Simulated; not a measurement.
in.yaml

```yaml
crystal:
  periodic: [false, false, false]
  atoms:
    - {symbol: Br, position_ang: [-2.264359, 0.369878, 0.000000]}
    - {symbol: H, position_ang: [-0.943359, 0.369878, 0.000000]}
    - {symbol: Si, position_ang: [1.405641, 0.369878, 0.000000]}
    - {symbol: H, position_ang: [1.802076, -1.109635, 0.000000]}
basis:
  gaussian: {orbitals: "6-31G*"}
magnetization: {spin_polarized: false, initial_magnetization: 1}
correlation: {method: bccd_t, electrons: outside_noble_gas}
accuracy: high
scf: {omitted_lower_state_checks: [cluster_reference]}
```

```sh
$ dft run in.yaml --threads 1 --pin off --events-out ev --progress --plain --max-ram 2393MiB
```

The program prints:

```
these checks for a lower state are left out or cut short: cluster_reference
945 factors; integrals over basis functions are off by at most 4.7e-9 eV
mean field evaluation 1: about -77880.2458 eV, gradient 1.2e1 eV
mean field evaluation 2: about -77880.2645 eV, gradient 1.2e1 eV
mean field evaluation 4: about -77881.0759 eV, gradient 1.6e0 eV
mean field evaluation 8: about -77881.0873 eV, gradient 9.2e-2 eV
mean field evaluation 16: about -77880.7209 eV, gradient 4.6e0 eV
mean field evaluation 32: about -77881.0626 eV, gradient 4.3e-1 eV
mean field evaluation 64: about -77881.0417 eV, gradient 5.2e-1 eV
mean field -77881.08743822 eV, -2862.0771736576 hartree, gradient 7.2e-8 eV, S^2 0.750000; 6 other end points of the search recorded, 0 dependent functions left out
19 core orbitals not correlated: weight in the atoms' cores, before any rotation towards them, 1.000 or more for the frozen orbitals, at most 0.000 for the correlated occupied ones
reference -77881.08743822 eV, -2862.0771736576 hartree; 7, 6 occupied and 32, 33 virtual orbitals, 945 factors
second order -4.79781711 eV of doubles, -0.05740269 eV of singles
cycle   1  -5.54205850 eV  change   -6.9e-1 eV  update   6.6e-2
cycle   2  -5.78289816 eV  change   -2.4e-1 eV  update   2.6e-2
cycle   3  -5.79815962 eV  change   -1.5e-2 eV  update   7.3e-3
...
cycle  15  -5.79911090 eV  change    9.3e-8 eV  update   2.2e-7
cycle  16  -5.79911089 eV  change    1.1e-8 eV  update   1.0e-7
cycle  17  -5.79911090 eV  change   -6.4e-9 eV  update   4.5e-8
cycle  18  -5.79911090 eV  change  -3.6e-10 eV  update   2.6e-8
cycle  19  -5.79911091 eV  change   -1.1e-8 eV  update   1.6e-8
cycle  20  -5.79911087 eV  change    3.5e-8 eV  update   7.6e-8
cycle  21  -5.79911084 eV  change    3.6e-8 eV  update   2.8e-8
cycle  22  -5.79911083 eV  change    8.7e-9 eV  update   9.4e-9
cycle  23  -5.79911083 eV  change    2.9e-9 eV  update   3.3e-9
cycle  24  -5.79911082 eV  change   6.0e-10 eV  update   1.2e-9
perturbative correction -0.10445713 eV, -0.0038387286 hartree
Total energy: -77886.99100617 eV, -2862.2941257782 hartree
Checks for a lower state left out: cluster_reference
```

Ran on 1 thread of Arm Neoverse V1, shared host: 6.5 s wall, 0.22 GiB peak host memory.
